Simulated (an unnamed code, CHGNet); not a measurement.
How well does each level of theory give the formation enthalpy of rock-salt PbTe?

Reference value: -0.366 eV/atom (measured, 298 K, copied from a table, unchecked, no zero-point or thermal correction; as tabulated in the CRC Handbook).

```
level (code)        value (eV/atom)  difference (eV/atom)
------------------  ---------------  --------------------
CHGNet-r²SCAN                -0.544                -0.178
LDA (unnamed code)                 -0.358                +0.008
PBE (unnamed code)                 -0.406                -0.040
rVV10 (unnamed code)               -0.400                -0.034
r²SCAN-D4 (unnamed code)           -0.500                -0.134
PBE0 (unnamed code)                -0.491                -0.125
r²SCANh (unnamed code)             -0.530                -0.164
```

Once the reference is moved by up to 0.100 eV/atom (a margin picked here for doubts on the reference and the settings, and for temperature and zero-point motion) and values within 0.010 eV/atom count as equal, the nearest can be LDA (+0.008 eV/atom), rVV10 (-0.034 eV/atom), PBE (-0.040 eV/atom), PBE0 (-0.125 eV/atom) or r²SCAN-D4 (-0.134 eV/atom).

The reference isn't brought to a static lattice, while the calculations are for one, so the differences are not the levels' errors alone.  Density-functional levels without +SOC have no spin–orbit coupling, which shifts binding energies of heavy elements. Each level is taken at its own relaxed cell. Cutoffs differ between the levels. The unnamed code's density-functional and Hartree–Fock values are scalar-relativistic unless marked +SOC, with PAW data made under PBE.

Machine-learned potentials (CHGNet-r²SCAN) are trained on DFT data: a solid inside that data is no test of them.

Differences are worked out from the printed values.

The unnamed code is a quantum-chemistry and plane-wave program.
